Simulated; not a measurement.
Consider the substitution at a C–N bond: `NC1CO1` + H–F → `FC1CO1` + NH₃.

Calculated with an electronic-structure code (gas phase, PBE0-D4/def2-TZVP geometries, no zero-point term in ΔE). CCSD(T)/CBS adds triple-zeta CCSD(T) − MP2 to the extrapolated MP2 energy (def2 sets, frozen cores). This one scheme is used for every species. Functionals use def2-TZVPP. One conformer a species, not always the lowest.

| level | ΔE (kcal/mol) |
| --- | --- |
| ωB97X-V | 2.1 |
| CCSD(T)/def2-TZVPP | 3.8 |

Problem. What does CCSD(T)/CBS give? (An estimate is asked.)

Solution. The program gave: +4.7 kcal/mol. The listed levels differ from it by -2.6, -0.9 kcal/mol.

Problem. What do rigid-rotor, harmonic-oscillator terms from PBE0-D4/def2-TZVP frequencies (298.15 K, 1 bar) make of the CCSD(T)/CBS value? (An estimate is asked.)

Solution. The calculation gave: ΔZPE = 0.0 kcal/mol, ΔH = +4.7 kcal/mol, ΔS = 11 J/(mol·K), ΔG = +3.9 kcal/mol.

Largest T1 diagnostic among the species: 0.012.

Leaving LDA and LC-ωPBE aside and taking each functional with its dispersion term where it has one, the values, not all of them listed here, spread over 3.5 kcal/mol, from B97M-V to PBE-QIDH. LDA lies +1.6 kcal/mol from PBE without D4. The D4 term adds +1.1 kcal/mol with B3LYP and +0.6 kcal/mol with PBE0; it sums over pairs of atoms, weighted by their polarisabilities, and B3LYP, whose exchange is more repulsive, gets the larger term. From r2SCAN to r2SCAN0 (25 % exact exchange), in def2-TZVPP and without D4, ΔE moves by +0.9 kcal/mol.

B3LYP here is the variant with VWN-RPA as its local correlation; programs differ in this.

CCSD(T)/CBS has its own doubt, a few kJ/mol and more with outer-core shells, so smaller differences from it don't rank the levels.

Wall times of runs on species here (2 to 9 atoms): PBE0-D4/def2-TZVPP single point (4 runs), 0.15 to 3.1 s each; LC-wPBE/def2-TZVPP single point (2 runs), 0.75 to 2.4 s each; wB97X-V/def2-TZVPP single point (4 runs), 0.4 to 9 s each; PBE0-D4/def2-TZVP relaxation (4 runs), 0.76 to 21 s each; CCSD(T)/def2-TZVPP single point (4 runs), 0.25 to 69 s each; PBE0-D4/def2-TZVP vibrational analysis (4 runs), 1.2 to 99 s each. They ran on 2 threads of AMD EPYC 7R13 or Arm Neoverse V1 (where recorded). Some hosts were shared, and the program was a development build.
